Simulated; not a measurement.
System: chalcopyrite AgGaSe2. Method: PBE-D3(BJ) (plane waves, PAW).

Settings: plane-wave cutoff 520 eV, 8×8×8 k mesh, Fermi–Dirac smearing 0.01 eV, no spin polarisation, scalar-relativistic PAW data made under PBE.

Computed points:

| V (Å³/atom) | E − E_lowest (meV/atom) |
|---|---|
| 23.667 | 7.56 |
| 24.160 | 1.81 |
| 24.653 | 0.00 |
| 25.146 | 1.70 |
| 25.639 | 6.54 |

Fit the third-order Birch–Murnaghan equation and give B0 and B′.

V0 = 24.651 Å³/atom, B0 = 57.0 GPa, B′ = 4.7 (fit to the energies at full precision).

Shape and atoms are relaxed at each volume.

Note: the bulk modulus comes from volumes at which shape and atoms were relaxed.

The computed numbers hold no vibrational or temperature effects.
